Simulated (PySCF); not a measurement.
Isomers of C3H5N3 and their computed core-level spectra.

Method: delta-SCF UKS SCAN, pcX-2 on the ionised atom, pcseg-1 elsewhere, spin-free X2C (PySCF 2.14.0). Geometries: GFN2-xTB; isolated species, one conformer each.

Line lists (1s up to Mg, 2p3/2 beyond; areas count atoms within a level, one atom standing for each set equivalent by bonding):
1. C 1s: 291.15 (area 2), 292.39 (area 1) eV; N 1s: 405.62 (area 2), 407.88 (area 1) eV
2. C 1s: 291.68 (area 1), 292.21 (area 1), 292.63 (area 1) eV; N 1s: 404.64 (area 1), 405.40 (area 1), 407.40 (area 1) eV
3. C 1s: 290.95 (area 1), 291.73 (area 1), 291.90 (area 1) eV; N 1s: 405.34 (area 1), 406.06 (area 1), 407.30 (area 1) eV

Structures:
A. `Cn1cncn1`
B. `Cn1nccn1`
C. `Cc1cnn[nH]1`

Task: Match each list to its structure.

Result: 
- 1 = B: no other candidate has these counts of sites. C 1s: 291.15 aromatic CH next to a ring nitrogen (×2), 292.39 N-methyl carbon; N 1s: 405.62 pyridine-type nitrogen (×2), 407.88 pyrrole-type nitrogen.
- 2 = A: another candidate has the same counts of sites, so positions decide. C 1s: 291.68 aromatic CH next to a ring nitrogen, 292.21 aromatic CH next to a ring nitrogen, 292.63 N-methyl carbon; N 1s: 404.64 pyridine-type nitrogen, 405.40 pyridine-type nitrogen, 407.40 pyrrole-type nitrogen.
- 3 = C: another candidate has the same counts of sites, so positions decide. C 1s: 290.95 aromatic CH next to a ring nitrogen, 291.73 benzylic-type carbon, 291.90 substituted aromatic carbon; N 1s: 405.34 pyridine-type nitrogen, 406.06 pyridine-type nitrogen, 407.30 pyrrole-type nitrogen.

Cost: 3 timed runs behind this (inputs of 11 atoms) took 25 to 71 s of wall time each, on one thread of Arm Neoverse V1 (where recorded). Some hosts were shared, so the times are rough.
